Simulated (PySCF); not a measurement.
# Group charges in `C#CC#CC#[NH+]`

C5H2N (charge +1).
SMILES with atom numbers: `[CH:1]#[C:2][C:3]#[C:4][C:5]#[NH+:6]` (hydrogens: H7 on C1; H8 on N6)

Cartesian coordinates in Å at the PBE0-D3(BJ)/def2-SVP level; atoms count from 1:
```xyz
8
C5H2N angstrom
C      2.6616   -1.5902   -0.6181
C      1.6354   -0.9747   -0.3773
C      0.5027   -0.2967   -0.1073
C     -0.5331    0.3233    0.1415
C     -1.6599    0.9949    0.4100
N     -2.6351    1.5760    0.6400
H      3.5711   -2.1350   -0.8336
H     -3.4876    2.0834    0.8481
```

Atomic charges (e) from the PBE0/pcSseg-1 density (PySCF):

```csv
atom,Mulliken,IAO,Hirshfeld,ESP-fitted
C1,-0.1552,+0.0289,+0.1092,-0.0601
C2,+0.2950,-0.0351,+0.0152,-0.0687
C3,+0.2815,+0.2052,+0.1401,+0.3976
C4,+0.0217,-0.0931,+0.0137,-0.3782
C5,+0.3627,+0.3839,+0.2695,+0.7289
N6,-0.2320,-0.1532,+0.0264,-0.4679
H7,+0.1525,+0.2642,+0.1628,+0.3248
H8,+0.2739,+0.3992,+0.2631,+0.5236
```

**Question.** Cut each of the bonds C1–C2, C2–C3, C3–C4, C5–C4 and N6–C5 in turn and sum the charges on the side of the atom named first.

**Answer.** In e; the other side holds the total charge, +1, less this:

```tsv
bond cut	piece	atoms	Mulliken	IAO	Hirshfeld	ESP-fitted
C1–C2	CH	2	-0.003	+0.293	+0.272	+0.265
C2–C3	C2H	3	+0.292	+0.258	+0.287	+0.196
C3–C4	C3H	4	+0.574	+0.463	+0.427	+0.594
C5–C4	CHN	3	+0.405	+0.630	+0.559	+0.785
N6–C5	NH	2	+0.042	+0.246	+0.289	+0.056
```

Extremes among these pieces. Mulliken: lowest CH at C1, highest C3H at C3; IAO: lowest NH at N6, highest CHN at C5; Hirshfeld: lowest CH at C1, highest CHN at C5; ESP-fitted: lowest NH at N6, highest CHN at C5.

**Question.** Do the schemes agree better on the pieces than on the single atoms at the cuts?

**Answer.** The spread between schemes averages 0.237 e for the pieces and 0.368 e for the atoms named first; it is smaller for the piece at 4 of the 5 cuts. On average they agree better on the pieces.

Isolated species at its PBE0-D3(BJ)/def2-SVP geometry, gas phase.

These values come from a run that also computed NMR shieldings. On one thread, Arm Neoverse V2 (aarch64), no GPU (shared host), this took 5.5 s and 0.54 GiB of memory at its peak.
